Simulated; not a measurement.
System: fcc Ca. Method: HSE06 (PAW).

A relaxed, unreconstructed slab of the (110) face has 8 atoms, two equal faces of 21.922 Å² each and an energy of -14539.5062 eV. A bulk cell of 2 atoms with the same orientation and in-plane k mesh has -3635.2403 eV. Energies are extrapolated to zero smearing.

Run with plane-wave cutoff 500 eV, 6×6×1 k mesh (along the axes of the cell as run), Fermi–Dirac smearing 0.1 eV, scalar-relativistic PAW data made under PBE.

Worked out: γ = (E_slab − N E_bulk per atom)/2A = [-14539.5062 − 8 × (-3635.2403/2)]/(2 × 21.922) = 0.0332 eV/Å². With 16.022 J/m² per eV/Å² this is 0.53 J/m², or 0.73 eV per surface cell and face.

Note: exact exchange on metals is sensitive to the k mesh and can open a false gap; the run warned that the count of filled bands differs between k points; the run warned that its SCF threshold was loose for the stress; the run warned of electron density left in the vacuum; the run warned that its exchange threshold was loose for the stress.
